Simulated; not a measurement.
Compare A (`CNC(C)=O`) with its isomer B (`COCC=N`).

Isolated molecules relaxed with PBE0-D4/def2-TZVP; ΔE leaves out vibrations. CCSD(T)/CBS is the MP2 limit (def2-TZVPP, def2-QZVPP) plus CCSD(T) − MP2 in def2-TZVPP, frozen cores. Functionals use def2-TZVPP. B3LYP here is the variant with VWN-RPA as its local correlation; programs differ in this. One conformer a species, not always the lowest.

Which isomer does CCSD(T)/CBS put lower? Give the gap. (An estimate is asked.)

The calculation gave: A, by 157.0 kJ/mol.

Give E(B) − E(A) in kJ/mol with B3LYP-D4, PBE-D4, CCSD/def2-TZVPP, PBE0-D4, B2PLYP, ωB97M-V, r2SCAN-D4. (Estimate.)

Computed: B3LYP-D4 165.7, PBE-D4 173.1, CCSD/def2-TZVPP 153.3, PBE0-D4 173.8, B2PLYP 165.6, ωB97M-V 163.6, r2SCAN-D4 176.1. None reverses the order clearly.

Largest T1 diagnostic: 0.014.

Wall-clock times of runs on species here: CCSD(T)/def2-TZVPP single point (2 runs), 2.5 to 2.8 min each. They ran on 4 threads of Arm Neoverse V1. Shared hosts; development build.
